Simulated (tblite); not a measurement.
CHF₃, triplet, at the geometry of the source list (a higher spin typed on purpose: for a closed-shell molecule this is an excited state); GFN1-xTB (tblite).

Here is a job for tblite.
```
$ tblite run mol.xyz --method gfn1 --charge 0 --spin 2 --guess eeq --json tblite.json --no-restart

# file mol.xyz
5

F      1.09170000    -0.61180000    -0.38280000
C      0.00120000     0.00460000     0.05840000
F     -1.06050000    -0.69170000    -0.33100000
F     -0.05690000     1.20690000    -0.50290000
H      0.02450000     0.09200000     1.15840000
```

**Question.** Predict the main parts of the log of this tblite run.

**Answer.** 
```
xTB calculator
 | screened Coulomb repulsion
 | Coulomb electrostatics
 |  * isotropic Klopman-Ohno-Mataga-Nishimoto electrostatics
 |  * onsite third-order electrostatics
 | DFT-D3(BJ) dispersion correction

halogen bonding energy    0.0000000000000E+00 Eh
repulsion energy          4.4342108261603E-02 Eh
dispersion energy        -6.1270574087688E-04 Eh
number of electrons       2.6000000000000E+01 e
integral cutoff           1.9731147476801E+01 bohr

------------------------------------------------------------
  cycle        total energy    energy error   density error
------------------------------------------------------------
      1     -17.53519092235  -1.7578920E+01   4.7932987E-01
      2     -17.64372108783  -1.0853017E-01   2.4994826E-01
      3     -17.65143908324  -7.7179954E-03   1.0999548E-01
      4     -17.65151963938  -8.0556132E-05   3.7628291E-02
      5     -17.65168417467  -1.6453529E-04   3.4980725E-02
      6     -17.65285687894  -1.1727043E-03   5.0989516E-03
      7     -17.65287091313  -1.4034184E-05   3.2583350E-03
      8     -17.65288125196  -1.0338835E-05   2.4442958E-04
      9     -17.65288129904  -4.7080899E-08   1.6390461E-05
------------------------------------------------------------

electronic energy        -1.7696610701563E+01 Eh
total energy             -1.7652881299042E+01 Eh

Post processing:
 | Mayer-Wiberg bond orders

[Info] JSON dump of results written to 'tblite.json'
```
